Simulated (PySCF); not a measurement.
A species of formula C5H8 has this rotational fingerprint, computed with PySCF 2.14.0, PBE0-D3(BJ)/def2-TZVP geometry optimisation, gas phase:

| Quantity | Value |
| --- | --- |
| Rotational constants | A = 20040, B = 2376, C = 2359 MHz |
| Dipole components | \|μa\| = 0.00 D, \|μb\| = 0.12 D, \|μc\| = 0.00 D |
| Inertial defect | -23.65 u·Å² |
| κ | -1.00 |

Task: Which structure is it? (One computed conformer of each.)
A. `C=C=C(C)C`
B. `[CH2:1]=[CH:2][C:3](=[CH2:4])[CH3:5]` with C1–C2–C3–C4 -179°
C. `C#CC(C)C`
D. `C=C1CCC1`
E. `[CH2:1]=[CH:2][CH2:3][CH:4]=[CH2:5]` with C1–C2–C3–C4 118°, C2–C3–C4–C5 118°

Result: E. It is C=CCC=C, a near-prolate asymmetric top, point group C2. The candidates at the same level (rigid rotor, commonest isotopes):

```
   SMILES  A (MHz)  B (MHz)  C (MHz)  μa (D)  μb (D)  μc (D)  Δ (u·Å²)  point group                        rotor
 C=C1CCC1    10680     4614     3436    0.57    0.00    0.02     -9.76           Cs               asymmetric top
C=C=C(C)C     8354     3652     2671    0.63    0.00    0.00     -9.71          C2v               asymmetric top
 C#CC(C)C     8049     3860     2858    0.78    0.00    0.13    -16.86           Cs               asymmetric top
  C=CCC=C    20040     2376     2359    0.00    0.12    0.00    -23.65           C2  near-prolate asymmetric top
C=CC(=C)C     8627     4226     2887    0.05    0.27    0.00     -3.12           Cs               asymmetric top
```

`C=CC(=C)C` has B 78 % too high; `C=C1CCC1` has B 94 % too high; `C=C=C(C)C` has A 58 % too low; `C#CC(C)C` has B 62 % too high. In the right answer the symmetry axis of this C2 structure is b, so μa and μc vanish by symmetry. No structure here is proved a minimum.

Time and hardware: 5 timed runs behind this (PBE0-D3(BJ)/def2-TZVP geometry optimisation; inputs of 13 atoms) took 69 s to 8.1 min of wall time each (median 1.7 min), on 1 to 2 threads of various AMD EPYC and Intel Xeon processors. The hosts were shared, so the times are rough.
